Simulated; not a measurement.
**Redistribution: C4H8O + C4H11N → C3H7NO + C5H12**

Gas-phase species: C4H8O (2-butanone) `CCC(C)=O`, singlet; C4H11N (tert-butylamine) `CC(C)(C)N`, singlet; C3H7NO (propionamide) `CCC(N)=O`, singlet; C5H12 (neopentane) `CC(C)(C)C`, singlet. The partners trade CH3 for NH2; both sit on C, so the bond types are kept.

Shapes, held fixed at every level: PBE0-D4/def2-TZVP. Flexible molecules stand in one conformer, not always the lowest. Programs: an electronic-structure code. Electronic energies: no zero-point or thermal term.

```tsv
level	kind	ΔE (kJ/mol)	less CCSD(T)/CBS estimate
r2SCAN-D4/def2-TZVPP	meta-GGA	-81.1	-11.9
B3LYP-D4/def2-TZVPP	global hybrid	-76.0	-6.8
wB97X-V/def2-TZVPP	range-separated hybrid	-74.8	-5.6
B2PLYP/def2-TZVPP	double hybrid	-75.3	-6.1
MP2/def2-TZVPP	perturbation theory	-75.8	-6.6
CCSD(T)/def2-TZVPP	coupled cluster or CI	-70.2	-1.0
CCSD(T)/CBS estimate	coupled cluster or CI	-69.2	0.0
```

The highest level, CCSD(T)/CBS estimate, gives ΔE = -69.2 kJ/mol; the levels span -81.1 to -69.2. The column of differences is taken from that level and isn't an error. No measured value is set beside it here. The CBS estimate extrapolates MP2 from def2-TZVPP and def2-QZVPP and adds CCSD(T) − MP2 in the triple-zeta set, cores frozen.

Timing: 26 timed runs behind this (inputs of 12 to 17 atoms) took 3.7 s to 10 min of wall time each (median 16 s), on 2 to 4 threads of various AMD EPYC and Arm Neoverse processors (where recorded), plus one NVIDIA H100 GPU for 6 of the runs. Some hosts and some GPUs were shared, and the program was a development build.
